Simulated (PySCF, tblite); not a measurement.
# C₂H₂F₃NO: Lewis adducts, NMR shifts, part 2 of 4

tblite 0.8.0 and PySCF 2.14.0. Atoms count from 0. Earlier steps stand in the parts before.

## Step 9: Geometry optimisation at PBE0-D3(BJ)/ma-def2-SVP

This step treats C₂H₃F₃NO−, `N[C@H]([O-])C(F)(F)F`.

The job: settings as JSON, then the geometry in Å.

```
{"job": {"xc": "PBE0", "basis": "ma-def2-SVP", "d3": "d3bj", "grid": 1, "kind": "geom"}, "charge": -1, "multiplicity": 1}
N      1.207658    -0.691985    -0.029902
C      0.479011     0.618968    -0.239304
O      0.794633     1.594714     0.518610
C     -1.027358     0.161913    -0.108855
F     -1.396104    -0.812949    -0.988085
F     -1.903767     1.165972    -0.339935
F     -1.359838    -0.328786     1.106235
H      1.097481    -0.920108     0.956964
H      2.194852    -0.476868    -0.146780
H      0.573142     0.787708    -1.364872
```

Log:

```text
step   0  E = -506.69247384  max force = 0.023602
step   1  E = -506.69256568  max force = 0.007495
step   2  E = -506.69392106  max force = 0.009271
step   3  E = -506.69422603  max force = 0.002339
step   4  E = -506.69426297  max force = 0.000747
step   5  E = -506.69424998  max force = 0.000701
step   6  E = -506.69426343  max force = 0.000243
optimisation converged
```

Run time: 45 s. Hardware: 1 thread of Arm Neoverse V1, shared host.

Relaxation path:

| step | energy from step 0 (eV) | largest force component (eV/Å) |
| --- | --- | --- |
| 0 | 0.0000 | 1.2137 |
| 1 | -0.0025 | 0.3854 |
| 2 | -0.0394 | 0.4767 |
| 3 | -0.0477 | 0.1203 |
| 4 | -0.0487 | 0.0384 |
| 5 | -0.0483 | 0.0360 |
| 6 | -0.0487 | 0.0125 |

Distances of close pairs at the start and the end, largest changes first:

| bond | before (Å) | after (Å) | change (Å) |
| --- | --- | --- | --- |
| C1–O2 | 1.275 | 1.303 | +0.027 |
| C1–C3 | 1.580 | 1.555 | -0.025 |
| N0–C1 | 1.514 | 1.500 | -0.015 |
| C3–F4 | 1.364 | 1.357 | -0.007 |
| C3–F5 | 1.353 | 1.347 | -0.006 |
| N0–H7 | 1.019 | 1.023 | +0.004 |
| C1–H9 | 1.142 | 1.138 | -0.004 |
| N0–H8 | 1.017 | 1.019 | +0.002 |

The final coordinates are the input of the step that follows.

| at the end point | value |
| --- | --- |
| point group (found at 0.08 Å tolerance) | C1 |
| rotational constants (GHz, main isotopes) | 3.690, 2.415, 2.016 |

## Step 10: Harmonic vibrations (C₂H₃F₃NO−): PBE0-D3(BJ)/ma-def2-SVP

The job: settings as JSON, then the geometry in Å.

```
{"job": {"xc": "PBE0", "basis": "ma-def2-SVP", "d3": "d3bj", "grid": 2, "kind": "hessian"}, "charge": -1, "multiplicity": 1}
N      0.809893    -1.027061     0.291046
C      0.613625     0.393102    -0.148734
O      1.076775     1.317872     0.643161
C     -0.918291     0.510623    -0.385654
F     -1.407191    -0.346106    -1.316897
F     -1.265089     1.737991    -0.818621
F     -1.640815     0.289071     0.733564
H      0.551223    -1.019438     1.281088
H      1.821953    -1.147584     0.306976
H      1.015760     0.394583    -1.213690
```

Log:

```text
coarse grid: 9440 points
cycle   1  E = -506.3498388093  dE =  9.991e-01  |g| = 1.172e+00  |ddm| = 3.553e+00
cycle   2  E = -504.5857169005  dE =  1.764e+00  |g| = 2.829e+00  |ddm| = 9.410e+01
cycle   3  E = -506.5558904500  dE = -1.970e+00  |g| = 5.783e-01  |ddm| = 9.342e+01
cycle   4  E = -506.6209359884  dE = -6.505e-02  |g| = 1.482e-01  |ddm| = 1.503e+00
cycle   5  E = -506.6246336200  dE = -3.698e-03  |g| = 3.244e-02  |ddm| = 2.287e-01
cycle   6  E = -506.6248062146  dE = -1.726e-04  |g| = 1.539e-02  |ddm| = 1.152e-01
cycle   7  E = -506.6248539485  dE = -4.773e-05  |g| = 3.836e-03  |ddm| = 2.722e-02
cycle   8  E = -506.6248567942  dE = -2.846e-06  |g| = 7.768e-04  |ddm| = 1.564e-02
final grid: 95544 points
cycle   9  E = -506.6941988292  dE = -2.542e-05  |g| = 1.039e-02  |ddm| = 5.169e-02
cycle  10  E = -506.6941561593  dE =  4.267e-05  |g| = 1.824e-02  |ddm| = 5.639e-02
cycle  11  E = -506.6942183351  dE = -6.218e-05  |g| = 1.576e-03  |ddm| = 4.802e-02
cycle  12  E = -506.6942188197  dE = -4.846e-07  |g| = 2.024e-04  |ddm| = 5.657e-03
cycle  13  E = -506.6942188271  dE = -7.379e-09  |g| = 4.751e-05  |ddm| = 6.566e-04
cycle  14  E = -506.6942188275  dE = -3.796e-10  |g| = 2.266e-05  |ddm| = 1.941e-04
cycle  15  E = -506.6942188276  dE = -1.114e-10  |g| = 3.857e-06  |ddm| = 3.128e-05
cycle  16  E = -506.6942188276  dE =  2.274e-12  |g| = 1.779e-06  |ddm| = 1.218e-05
converged SCF energy = -506.6942188276

mode    cm-1
  1      89.5
  2     214.6
  3     230.1
  4     269.5
  5     365.9
  6     419.0
  7     522.7
  8     550.5
  9     572.3
 10     705.3
 11     791.5
 12     883.9
 13    1036.8
 14    1099.8
 15    1141.5
 16    1198.5
 17    1260.8
 18    1299.0
 19    1367.8
 20    1397.9
 21    1619.7
 22    2673.3
 23    3497.1
 24    3590.1
ZPE 160.286  H(298)-E 180.344  G(298)-E 79.541 kJ/mol  S 338.10 J/(mol K)
```

It took 4.7 min on 1 thread of Arm Neoverse V1, shared host; peak memory 2 GiB.

Zero-point energy 160.29 kJ/mol (xTB gave 149.70).

## Step 11: Single point (C2H3F3NO−): wB97X-D3(BJ)/ma-def2-TZVP

Geometry: PBE0-D3(BJ)/ma-def2-SVP.

Settings changed since step 10:

```diff
@@ -1,2 +1,2 @@
-{"job": {"xc": "PBE0", "basis": "ma-def2-SVP", "d3": "d3bj", "grid": 2, "kind": "hessian"}, "charge": -1, "multiplicity": 1}
+{"job": {"kind": "sp", "xc": "wB97X", "basis": "ma-def2-TZVP", "d3": "d3bj", "grid": 2}, "charge": -1, "multiplicity": 1}
 N      0.809893    -1.027061     0.291046
```

Log:

```text
coarse grid: 9440 points
cycle   1  E = -507.5181644170  dE =  1.147e+00  |g| = 1.347e+00  |ddm| = 2.305e+00
cycle   2  E = -507.2892756708  dE =  2.289e-01  |g| = 1.827e+00  |ddm| = 1.598e+01
cycle   3  E = -507.8477863499  dE = -5.585e-01  |g| = 1.892e-01  |ddm| = 1.466e+01
cycle   4  E = -507.8530887167  dE = -5.302e-03  |g| = 8.638e-02  |ddm| = 2.388e-01
cycle   5  E = -507.8543841483  dE = -1.295e-03  |g| = 1.052e-02  |ddm| = 3.386e-01
cycle   6  E = -507.8544212462  dE = -3.710e-05  |g| = 3.534e-03  |ddm| = 1.090e-01
cycle   7  E = -507.8544255904  dE = -4.344e-06  |g| = 1.612e-03  |ddm| = 3.712e-02
final grid: 95544 points
cycle   8  E = -507.8594147578  dE = -8.719e-05  |g| = 7.388e-03  |ddm| = 4.260e-02
cycle   9  E = -507.8594144049  dE =  3.529e-07  |g| = 7.376e-03  |ddm| = 7.868e-03
cycle  10  E = -507.8594220247  dE = -7.620e-06  |g| = 8.773e-04  |ddm| = 7.740e-03
cycle  11  E = -507.8594221486  dE = -1.239e-07  |g| = 3.995e-04  |ddm| = 9.310e-04
cycle  12  E = -507.8594221781  dE = -2.953e-08  |g| = 9.517e-05  |ddm| = 1.298e-03
cycle  13  E = -507.8594221807  dE = -2.611e-09  |g| = 3.166e-05  |ddm| = 4.003e-04
converged SCF energy = -507.8594221807
```

It took 16 s on 1 thread of Arm Neoverse V1, shared host; peak memory 1 GiB.

## Step 12: Single point (C2H3F3NO−): wB97X-D3(BJ)/ma-def2-TZVP in dichloromethane

Geometry: PBE0-D3(BJ)/ma-def2-SVP.

Settings changed since step 11:

```diff
@@ -1,2 +1,2 @@
-{"job": {"kind": "sp", "xc": "wB97X", "basis": "ma-def2-TZVP", "d3": "d3bj", "grid": 2}, "charge": -1, "multiplicity": 1}
+{"job": {"kind": "sp", "xc": "wB97X", "basis": "ma-def2-TZVP", "d3": "d3bj", "grid": 2, "solvent": "dichloromethane"}, "charge": -1, "multiplicity": 1}
 N      0.809893    -1.027061     0.291046
```

Log:

```text
final grid: 95544 points
cycle   1  E = -507.9490975981  dE = -2.214e-03  |g| = 3.697e-02  |ddm| = 8.046e-01
cycle   2  E = -507.9492530634  dE = -1.555e-04  |g| = 3.934e-02  |ddm| = 2.081e-01
cycle   3  E = -507.9495125135  dE = -2.595e-04  |g| = 5.321e-03  |ddm| = 5.503e-02
cycle   4  E = -507.9495307128  dE = -1.820e-05  |g| = 2.807e-03  |ddm| = 6.103e-02
cycle   5  E = -507.9495340608  dE = -3.348e-06  |g| = 8.289e-04  |ddm| = 2.171e-02
cycle   6  E = -507.9495343508  dE = -2.899e-07  |g| = 2.821e-04  |ddm| = 3.904e-03
cycle   7  E = -507.9495344020  dE = -5.125e-08  |g| = 1.012e-04  |ddm| = 1.111e-03
cycle   8  E = -507.9495344100  dE = -8.017e-09  |g| = 3.111e-05  |ddm| = 4.244e-04
converged SCF energy = -507.9495344100
```

Run time: 14 s. Hardware: 1 thread of Arm Neoverse V1, shared host; peak memory 1.2 GiB.

## Step 13: Single point (C2H2F3NO): wB97X-D3(BJ)/ma-def2-TZVP in dichloromethane

Geometry: PBE0-D3(BJ)/ma-def2-SVP.

The job: settings as JSON, then the geometry in Å.

```
{"job": {"kind": "sp", "xc": "wB97X", "basis": "ma-def2-TZVP", "d3": "d3bj", "grid": 2, "solvent": "dichloromethane"}, "charge": 0, "multiplicity": 1}
N      1.311389    -0.447275     0.017591
C      0.362872     0.455699     0.333046
O      0.530787     1.478154     0.949720
C     -1.060000     0.103009    -0.176490
F     -1.087962    -1.081353    -0.814241
F     -1.484512     1.029622    -1.026125
F     -1.908594     0.036599     0.840104
H      2.260629    -0.267692     0.320213
H      1.099309    -1.293343    -0.492621
```

Log:

```text
final grid: 90176 points
cycle   1  E = -507.2496673943  dE = -1.427e-03  |g| = 3.982e-02  |ddm| = 2.535e-01
cycle   2  E = -507.2496584517  dE =  8.943e-06  |g| = 4.735e-02  |ddm| = 7.211e-02
cycle   3  E = -507.2500379162  dE = -3.795e-04  |g| = 4.890e-03  |ddm| = 2.485e-02
cycle   4  E = -507.2500533593  dE = -1.544e-05  |g| = 1.943e-03  |ddm| = 1.893e-02
cycle   5  E = -507.2500548698  dE = -1.511e-06  |g| = 8.657e-04  |ddm| = 3.679e-03
cycle   6  E = -507.2500551477  dE = -2.778e-07  |g| = 2.537e-04  |ddm| = 1.349e-03
cycle   7  E = -507.2500551837  dE = -3.603e-08  |g| = 1.036e-04  |ddm| = 8.141e-04
cycle   8  E = -507.2500551871  dE = -3.418e-09  |g| = 2.099e-05  |ddm| = 2.550e-04
converged SCF energy = -507.2500551871
```

Run time: 12 s. Hardware: 1 thread of Arm Neoverse V1, shared host; peak memory 1.2 GiB.

## Step 14: Single point (CH₃−): wB97X-D3(BJ)/ma-def2-TZVP

Geometry: PBE0-D3(BJ)/ma-def2-SVP.

The job: settings as JSON, then the geometry in Å.

```
{"job": {"kind": "sp", "xc": "wB97X", "basis": "ma-def2-TZVP", "d3": "d3bj", "grid": 2}, "charge": -1, "multiplicity": 1}
C      0.132473    -0.101303     0.226832
H      0.872309    -0.010293    -0.598983
H     -0.683927    -0.781647    -0.101811
H     -0.300412     0.903247     0.428426
```

Log:

```text
coarse grid: 2952 points
cycle   1  E = -39.7944406716  dE = -1.743e-01  |g| = 4.683e-01  |ddm| = 1.137e+00
cycle   2  E = -39.8057913310  dE = -1.135e-02  |g| = 5.088e-01  |ddm| = 9.159e-01
cycle   3  E = -39.8779751186  dE = -7.218e-02  |g| = 2.677e-02  |ddm| = 4.285e-01
cycle   4  E = -39.8784150054  dE = -4.399e-04  |g| = 1.374e-02  |ddm| = 4.974e-02
cycle   5  E = -39.8785554010  dE = -1.404e-04  |g| = 3.271e-03  |ddm| = 4.025e-02
cycle   6  E = -39.8785743041  dE = -1.890e-05  |g| = 9.069e-04  |ddm| = 2.251e-02
cycle   7  E = -39.8785768418  dE = -2.538e-06  |g| = 2.816e-04  |ddm| = 1.104e-02
final grid: 27328 points
cycle   8  E = -39.8753804572  dE = -7.557e-06  |g| = 1.367e-03  |ddm| = 9.857e-03
cycle   9  E = -39.8753808548  dE = -3.976e-07  |g| = 1.324e-03  |ddm| = 2.845e-03
cycle  10  E = -39.8753813312  dE = -4.764e-07  |g| = 1.814e-04  |ddm| = 1.194e-03
cycle  11  E = -39.8753814189  dE = -8.769e-08  |g| = 9.112e-05  |ddm| = 1.413e-03
cycle  12  E = -39.8753814508  dE = -3.188e-08  |g| = 2.732e-05  |ddm| = 1.200e-03
cycle  13  E = -39.8753814538  dE = -3.038e-09  |g| = 9.149e-06  |ddm| = 3.764e-04
converged SCF energy = -39.8753814538
```

It took 0.38 s on 1 thread of Arm Neoverse V1, shared host.

## Step 15: Single point (CH3−): wB97X-D3(BJ)/ma-def2-TZVP in dichloromethane

Geometry: PBE0-D3(BJ)/ma-def2-SVP.

The job: settings as JSON, then the geometry in Å.

```
{"job": {"kind": "sp", "xc": "wB97X", "basis": "ma-def2-TZVP", "d3": "d3bj", "grid": 2, "solvent": "dichloromethane"}, "charge": -1, "multiplicity": 1}
C      0.132473    -0.101303     0.226832
H      0.872309    -0.010293    -0.598983
H     -0.683927    -0.781647    -0.101811
H     -0.300412     0.903247     0.428426
```

Log:

```text
final grid: 27328 points
cycle   1  E = -39.9758235783  dE = -4.278e-03  |g| = 4.648e-02  |ddm| = 3.141e-01
cycle   2  E = -39.9765086307  dE = -6.851e-04  |g| = 3.417e-02  |ddm| = 1.233e-01
cycle   3  E = -39.9768878694  dE = -3.792e-04  |g| = 7.286e-03  |ddm| = 3.562e-02
cycle   4  E = -39.9769640718  dE = -7.620e-05  |g| = 1.414e-03  |ddm| = 4.910e-02
cycle   5  E = -39.9769697057  dE = -5.634e-06  |g| = 5.692e-04  |ddm| = 8.139e-03
cycle   6  E = -39.9769706710  dE = -9.652e-07  |g| = 1.324e-04  |ddm| = 4.193e-03
cycle   7  E = -39.9769707165  dE = -4.557e-08  |g| = 4.849e-05  |ddm| = 9.123e-04
cycle   8  E = -39.9769707205  dE = -3.977e-09  |g| = 4.683e-06  |ddm| = 3.248e-04
converged SCF energy = -39.9769707205
```

Wall time 0.4 s (1 thread of Arm Neoverse V1, shared host).

## Step 16: Lewis adducts: wB97X-D3(BJ)/ma-def2-TZVP

This step combines the energies above: geometries from PBE0-D3(BJ)/ma-def2-SVP, zero-point and thermal terms from PBE0-D3(BJ)/ma-def2-SVP.

The job: settings as JSON, then the geometry in Å.

```
{"job": {"kind": "la", "atoms": [1], "partners": ["H-", "CH3-"], "geom": {"xc": "PBE0", "basis": "ma-def2-SVP", "d3": "d3bj", "grid": 1}, "hess": 1, "level": {"xc": "wB97X", "basis": "ma-def2-TZVP", "d3": "d3bj", "solvents": ["dichloromethane"]}}, "charge": 0, "multiplicity": 1}
N      1.311389    -0.447275     0.017591
C      0.362872     0.455699     0.333046
O      0.530787     1.478154     0.949720
C     -1.060000     0.103009    -0.176490
F     -1.087962    -1.081353    -0.814241
F     -1.484512     1.029622    -1.026125
F     -1.908594     0.036599     0.840104
H      2.260629    -0.267692     0.320213
H      1.099309    -1.293343    -0.492621
```

Output (the driver's rows laid out field by field):

```text
Lewis adducts, wB97X-D3(BJ)/ma-def2-TZVP // PBE0-D3(BJ)/ma-def2-SVP

row 1
  formula                 C2H3F3NO
  charge                  -1
  multiplicity            1
  smiles                  N[C@H]([O-])C(F)(F)F
  kept                    yes
  pieces                  1
  point_group             C1
  partner                 H-
  start_atom              1
  bound_to                1 C 1.138
  nearest                 1 C 1.138
  parent_bonds_kept       yes
  electronic              213.77
  enthalpy                195.61
  free_energy             163.6
  solution                dichloromethane 108.45
  partner_charge          0.028

row 2
  formula                 C3H5F3NO
  charge                  -1
  multiplicity            1
  smiles                  C[C@@](N)([O-])C(F)(F)F
  kept                    yes
  pieces                  1
  point_group             C1
  partner                 CH3-
  start_atom              1
  bound_to                1 C 1.553
  nearest                 1 C 1.553
  parent_bonds_kept       yes
  electronic              269.06
  enthalpy                254.37
  free_energy             204.48
  solution                dichloromethane 190.02
  partner_charge          -0.087
```

Run time: 26 min. Hardware: 1 thread of Arm Neoverse V1, shared host.

Some single points behind these values are not shown above.

Energy given off on binding (kJ/mol, gas phase, 298 K for the thermal columns):

| partner | nearest atom | electronic | enthalpy | free energy |
| --- | --- | --- | --- | --- |
| H- | C1, 1.14 Å | 213.8 | 195.6 | 163.6 |
| CH3- | C1, 1.55 Å | 269.1 | 254.4 | 204.5 |

Enthalpies in a continuum (kJ/mol, same sign): dichloromethane: H- 108.5, CH3- 190.0.

## Step 17: NMR shifts: GIAO PBE0/pcSseg-1

The job: settings as JSON, then the geometry in Å.

```
{"job": {"kind": "nmr", "xc": "PBE0", "basis": "pcSseg-1", "pop": false}, "charge": 0, "multiplicity": 1}
N      1.311389    -0.447275     0.017591
C      0.362872     0.455699     0.333046
O      0.530787     1.478154     0.949720
C     -1.060000     0.103009    -0.176490
F     -1.087962    -1.081353    -0.814241
F     -1.484512     1.029622    -1.026125
F     -1.908594     0.036599     0.840104
H      2.260629    -0.267692     0.320213
H      1.099309    -1.293343    -0.492621
```

Level: GIAO PBE0/pcSseg-1 NMR shielding, non-relativistic, gas phase.

Log:

```text
coarse grid: 8824 points
cycle   1  E = -506.0713246797  dE =  1.379e+00  |g| = 1.187e+00  |ddm| = 2.684e+00
cycle   2  E = -505.2574089315  dE =  8.139e-01  |g| = 2.417e+00  |ddm| = 2.477e+00
cycle   3  E = -506.3052326489  dE = -1.048e+00  |g| = 3.367e-01  |ddm| = 1.952e+00
cycle   4  E = -506.3230698926  dE = -1.784e-02  |g| = 1.339e-01  |ddm| = 2.867e-01
cycle   5  E = -506.3261285095  dE = -3.059e-03  |g| = 2.062e-02  |ddm| = 9.115e-02
cycle   6  E = -506.3262116005  dE = -8.309e-05  |g| = 7.563e-03  |ddm| = 1.743e-02
cycle   7  E = -506.3262229549  dE = -1.135e-05  |g| = 1.899e-03  |ddm| = 4.901e-03
cycle   8  E = -506.3262235664  dE = -6.115e-07  |g| = 5.402e-04  |ddm| = 1.671e-03
final grid: 90176 points
cycle   9  E = -506.3933846699  dE = -2.437e-05  |g| = 1.145e-02  |ddm| = 1.728e-02
cycle  10  E = -506.3933102384  dE =  7.443e-05  |g| = 2.307e-02  |ddm| = 2.084e-02
cycle  11  E = -506.3934081930  dE = -9.795e-05  |g| = 1.623e-03  |ddm| = 1.528e-02
cycle  12  E = -506.3934086482  dE = -4.552e-07  |g| = 2.245e-04  |ddm| = 1.155e-03
cycle  13  E = -506.3934086547  dE = -6.496e-09  |g| = 9.134e-05  |ddm| = 1.761e-04
cycle  14  E = -506.3934086560  dE = -1.255e-09  |g| = 2.038e-05  |ddm| = 5.927e-05
cycle  15  E = -506.3934086561  dE = -7.708e-11  |g| = 7.590e-06  |ddm| = 1.869e-05
converged SCF energy = -506.3934086561

GIAO shielding tensors (ppm)
atom      isotropic    diamagn.    paramagn.     s11        s22        s33       span
  0 N      153.521     323.921    -170.399     53.247    173.727    233.590    180.343
  1 C       24.136     246.903    -222.767    -76.231     60.942     87.698    163.929
  2 O      -73.133     398.312    -471.444   -341.524   -225.194    347.320    688.844
  3 C       63.708     241.405    -177.697     48.899     64.546     77.679     28.780
  4 F      274.691     474.662    -199.971    191.788    262.411    369.874    178.086
  5 F      262.167     470.608    -208.440    187.645    256.889    341.968    154.323
  6 F      263.375     470.483    -207.108    189.096    259.042    341.988    152.892
  7 H       26.670      29.822      -3.152     22.415     22.766     34.829     12.414
  8 H       25.541      31.847      -6.307     19.760     26.414     30.447     10.687
```

It took 8 s on 1 thread of Arm Neoverse V1, shared host.

No reference compound was run at this level, so shieldings alone are listed. Atoms listed in one row are averaged.

| atoms | environment | σ (ppm) |
| --- | --- | --- |
| C1 | amide carbonyl carbon | 24.1 |
| C3 | CF3 carbon | 63.7 |
| H8 | hydrogen on an amide-type nitrogen | 25.54 |
| H7 | hydrogen on an amide-type nitrogen | 26.67 |
| N0 | amide-type nitrogen | 153.5 |
| O2 | amide-type carbonyl oxygen | -73.1 |
| F4, F5, F6 | fluorine of a CF3 group | 266.7 |

(Continued in part 3 of 4.)
